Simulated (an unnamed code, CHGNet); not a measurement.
# Enthalpy of formation of InSe (R3m, No. 160) at several levels of theory

No measured value is used here.

| level (code) | value (eV/atom) |
|---|---|
| CHGNet-r²SCAN (CHGNet) | -0.680 |
| LDA (unnamed code) | -0.477 |
| PBE (unnamed code) | -0.526 |
| PBEsol (unnamed code) | -0.483 |
| PBE-D3(BJ) (unnamed code) | -0.480 |
| PBE-D4 (unnamed code) | -0.477 |

Density-functional levels without +SOC have no spin–orbit coupling, which shifts binding energies of heavy elements. Each level is taken at its own relaxed cell. The unnamed code's density-functional and Hartree–Fock values are scalar-relativistic unless marked +SOC, with PAW data made under PBE.

Machine-learned potentials (CHGNet-r²SCAN) are trained on DFT data, which may include these solids.

The unnamed code is a program for electronic structure.
